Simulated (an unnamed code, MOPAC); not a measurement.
Process, species as SMILES: C[CH-]OC → C[C-](C)O

Wanted: isomerisation energy (enthalpy at 298 K), in kcal/mol. Terms: non-relativistic; six Cartesian d functions in 6-31G* and its kin unless marked 5d; spin-orbit terms left out; dispersion terms only where a functional's name holds one. First-principles rows: single points at B3LYP-D3(BJ) geometries (unnamed code), with unscaled harmonic terms from B3LYP/6-31G* at its own minima. Semi-empirical rows: MOPAC heats of formation at their own minima for 298 K. Sets without +, aug- or the D of def2-TZVPD hold no diffuse functions, which anions need.

| species | coefficient | E at B3LYP/6-31G* (unnamed code), Eh | E at wB97X-V/def2-TZVPD (unnamed code), Eh | H(298 K) - E, kcal/mol | heat of formation at MNDO (MOPAC), kcal/mol |
|---|---|---|---|---|---|
| C[CH-]OC | -1 | -193.64221 | -193.68193 | 61.17 | -28.73 |
| C[C-](C)O | +1 | -193.65139 | -193.70334 | 60.84 | -50.34 |

 1 Eh = 627.5095 kcal/mol.

Task: Compute it at each level from the table.

Result: 
- B3LYP/6-31G*: the sum of coefficient times E is -0.00918 Eh, or -5.76 kcal/mol; the thermal terms add -0.33. Result: -6.1 kcal/mol.
- wB97X-V/def2-TZVPD: the sum of coefficient times E is -0.02141 Eh, or -13.43 kcal/mol; the thermal terms add -0.33. Result: -13.8 kcal/mol.
- MNDO: the sum of coefficient times heat of formation is -21.61 kcal/mol; it needs no thermal term.
